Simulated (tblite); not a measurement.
Species: C₃H₇O (doublet state).
Geometry (GFN2-xTB, Å), atoms numbered from 1 in this order:
```xyz
11
C3H7O angstrom
C     -1.220    0.009    0.439
C     -0.023   -0.553   -0.316
C      1.200    0.363   -0.222
O      2.294   -0.008   -0.834
H     -0.992    0.124    1.497
H     -2.071   -0.661    0.347
H     -1.508    0.980    0.042
H      0.248   -1.533    0.082
H     -0.272   -0.691   -1.370
H      1.429    0.574    0.858
H      0.920    1.400   -0.548
```

Calculated harmonic vibrations of the isolated species, GFN2-xTB (tblite), most abundant isotopes, no scaling. Against measured fundamentals such values can be off by several per cent, at times by over 20. One conformer, not necessarily the lowest. Open shells enter through the occupations alone, without spin polarisation, and single modes of such species can be off by tens of per cent.

Harmonic wavenumbers (cm⁻¹): 92.9, 209.2, 282.5, 483.4, 541.4, 777.0, 908.8, 970.7, 1079.9, 1104.1, 1127.7, 1194.5, 1221.8, 1244.8, 1310.8, 1359.9, 1418.0, 1468.4, 1502.6, 1505.7, 2506.9, 2616.7, 2975.9, 2991.2, 3030.3, 3033.5, 3049.7.

A = 28204, B = 3999, C = 3740 MHz; mass 59.050 u (most abundant isotopes); point group Cs, symmetry number 1; spin multiplicity 2.

Task: Zero-point energy?

Result: ½Σν̃ = 20004 cm⁻¹ = 239.30 kJ/mol.

Task: Give the ideal-gas entropy at 200 K and 1 bar in the rigid-rotor, harmonic-oscillator model (classical rotation).

Result: Translation 151.42, rotation 96.05, vibration 23.72, spin (R ln 2) 5.76: S = 277.0 J/(mol K).

Task: And Cp and H(200 K) − H(0)?

Result: Cp = 63.05 J/(mol K), of which vibrations give 29.79 (their classical limit is 27 R = 224.5); H(200 K) − H(0) = 9.45 kJ/mol without the zero-point energy, 2.80 from vibrations.

Task: Blend soft modes into free rotors: weight 1/[1 + (100 cm⁻¹/ν̃)⁴] for the oscillator and the rest for a rotor with moment μB/(μ + B), μ = h/(8π²ν), B = 10⁻⁴⁴ kg m². What vibrational entropy results?

Result: 23.13 J/(mol K) in place of 23.72, which changes −T·S at 200 K by +0.12 kJ/mol.

Task: What must be added to the electronic energy to get the Gibbs energy at 200 K and 1 bar?

Result: ZPE + [H(200 K) − H(0)] − T·S = 239.30 + 9.45 − 55.39 = 193.36 kJ/mol.

Task: How do the functions run with temperature in this model?

Result: 
```tsv
T (K)	S (J/(mol K))	Cp (J/(mol K))	H − H(0) (kJ/mol)	G − H(0) (kJ/mol)	ln q(vib)
100	239.2	47.6	3.92	-20.00	0.37
300	305.9	81.9	16.66	-75.12	2.04
500	357.6	123.0	37.23	-141.55	3.93
800	425.8	167.4	81.31	-259.34	6.99
1000	465.4	187.4	116.89	-348.53	9.02
```

q(vib) and H(0) count from the zero-point level.

Hindered rotation and anharmonicity are outside this model. Other conformers, if any are populated, would add a mixing term that is left out.

The GFN2-xTB harmonic vibrations run behind this (11 atoms in its input) took 0.15 s of wall time on one thread of Arm Neoverse V1. The host was shared with other jobs.
